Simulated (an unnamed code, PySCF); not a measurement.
Wanted: the gas-phase enthalpy of formation of Cl/C=C\Cl at 298 K. Reaction (SMILES): Cl/C=C\Cl + 2 C (CH4) -> C=C (C2H4) [ethene] + 2 CCl (CH3Cl); bond separation energy.

Each molecule is optimised on its own at B3LYP-D3(BJ)/def2-TZVP (unnamed code). Valence correlation only, unless marked. UHF or UKS for open shells. No spin-orbit coupling. Non-relativistic. Basis-set limits of correlation are two-point, X^-3; Hartree-Fock from the larger set. Thermal terms are rigid-rotor harmonic-oscillator values from B3LYP-D3(BJ) frequencies (PySCF) at 298.15 K and 1 atm. 1 Eh = 627.5095 kcal/mol. PBE is always shown; the other two functionals were drawn at random. The atomisation route leaves out scalar relativity and anharmonic zero-point terms, the atoms' spin-orbit terms, and in the frozen-core level the core correlation. Atomic data: G2/97 table in ASE.

Tabulated enthalpies of formation of the partners: C (CH4) -17.8 kcal/mol, ATcT 1.112; C=C (C2H4) 12.6 kcal/mol, ATcT 1.112; CCl (CH3Cl) -19.7 kcal/mol, ATcT 1.112. G2/97 and CRC values are older and not checked against later work.

| level | computed ΔH of the reaction (kcal/mol) | ΔHf by atomisation and measured atoms (kcal/mol) |
|---|---|---|
| PBE/def2-TZVPD (unnamed code) | 11.0 | -20.8 |
| B3LYP-D3(BJ)/def2-TZVPD (unnamed code + dftd3) | 8.9 | 1.1 |
| wB97M-V/def2-TZVPD (unnamed code) | 8.4 | -2.9 |
| CCSD(T)/CBS(cc-pV(T+d)Z,cc-pV(Q+d)Z) (unnamed code) | 8.3 | 0.1 |

Task: Derive ΔHf from the reaction at each level, and compare how far the levels part by the two routes.

Result: 
The partners sum to 8.8 kcal/mol (products minus other reactants), so ΔHf = (8.8 - ΔH):
- PBE/def2-TZVPD: -2.2; errors -3.3 by the reaction, -21.9 by atomisation
- B3LYP-D3(BJ)/def2-TZVPD: -0.1; errors -1.2 by the reaction, +0.0 by atomisation
- wB97M-V/def2-TZVPD: 0.4; errors -0.7 by the reaction, -4.0 by atomisation
- CCSD(T)/CBS(cc-pV(T+d)Z,cc-pV(Q+d)Z): 0.5; errors -0.6 by the reaction, -1.0 by atomisation
All levels span 2.7 kcal/mol by the reaction and 21.9 by atomisation; without PBE they span 0.6 and 4.0. The errors are against the measured 1.1 kcal/mol (CRC Handbook).
